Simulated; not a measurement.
## B–GeH–F⁺, triplet in cc-pVDZ: errors against UCCSDT(Q)

Geometry: that of the B–GeH–F, quartet, kept fixed.

```xyz
4

B     0.0000   -0.8155    1.7220
Ge    0.0000    0.2259    0.1280
F     0.0000   -0.4911   -1.4582
H     0.0000    1.7220   -0.2065
```

Basis cc-pVDZ. Only valence electrons are correlated (noble-gas cores and the filled d shells of p-block atoms frozen), which leaves 14 electrons in 44 orbitals. Prefix R: restricted or restricted open-shell reference; prefix U: unrestricted. Active spaces: frontier = (10e, 10o) about the gap. No spin–orbit coupling is included, and no scalar relativity.

Full CI isn't at hand for all of this; UCCSDT(Q) serves as the reference, and is uncertain by the last step of the cluster series or more. The frozen core follows each run's orbitals, which can shift R against U totals by a few meV for light atoms and by up to 0.1 eV past Ca.

- UHF ⟨S²⟩: 2.004
- T1 diagnostic (RCCSD): 0.0264
- largest doubles amplitude (RCCSD): 0.044
- T1 diagnostic (UCCSD): 0.0247

| level | E − E(UCCSDT(Q)) (meV) | wall time |
| --- | --- | --- |
| UHF | 8860 | – |
| UMP2 | 932 | – |
| UCCSD | 278 | – |
| UCCSD(T) | 62 | 20 s |
| UCCSDT | 24 | – |

Run but not shown, since their state, orbitals or frozen core can't be matched to the reference's or they repeat it: RHF, RMP2, RCCSD, RCCSD(T), BCCD(T), RCCSDT, RCCSDT(Q), CASSCF (frontier space), NEVPT2 (frontier space).

Times hold each run's SCF and search for its determinant on a shared host, so for small cases they say little of a method's own cost; they ran on 1 thread of Intel Xeon Platinum 8259CL.
